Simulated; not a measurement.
Input for the program: R-r2SCAN/def2-TZVPPD on H2O (SMILES O) with ghost functions, monomers drawn apart or pushed together. Files ending in .json are basis or fitting sets from the Basis Set Exchange.

Input:
```yaml
crystal:
  periodic: [false, false, false]
  atoms:
    - {symbol: O, position_ang: [-0.18190976, 0.39201289, 0.47091361]}
    - {symbol: H, position_ang: [0.73983500, 0.47377152, 0.20090645]}
    - {symbol: H, position_ang: [-0.50177974, 1.29184150, 0.60203524]}
basis:
  gaussian:
    orbitals: def2-TZVPPD.json
    ghost_atoms:
      - {symbol: Br, position_ang: [-0.51819461, -1.78829107, 3.88573158]}
      - {symbol: H, position_ang: [-0.43289481, -1.05142519, 2.64223754]}
hamiltonian:
  xc: {name: r2SCAN}
scf: {lower_state_search: off}
```

Program output:

```
WARN dft: RAYON_NUM_THREADS=1 ignored (pool sized by the plan → 1); use --threads N
Functional definition: r2SCAN
these checks for a lower state are left out or cut short: stability, starts, cluster_reference, orbital_swaps, neighbouring_geometries, increment
integrals: 0.05 GiB planned
768 factors; their error is unknown
mean field: 0.39 GiB planned
mean field evaluation 1: about -2074.8421 eV, gradient 5.5e1 eV
mean field evaluation 2: about -2060.4188 eV, gradient 1.0e2 eV
mean field evaluation 4: about -2079.6466 eV, gradient 8.5e-1 eV
mean field evaluation 8: about -2079.6430 eV, gradient 2.3e-1 eV
mean field -2079.64306662 eV, -76.4254730657 hartree, gradient 3.7e-6 eV, S^2 0.000000; 0 other end points of the search recorded, 0 dependent functions left out
reference -2079.64308011 eV, -76.4254735614 hartree; 5, 5 occupied and 143, 143 virtual orbitals, 768 factors
Total energy: -2079.64308011 eV, -76.4254735614 hartree
Checks for a lower state left out: stability, starts, cluster_reference, orbital_swaps, neighbouring_geometries, increment
```

The run converged.

Cost: about 1.5 core-seconds (a rough figure).
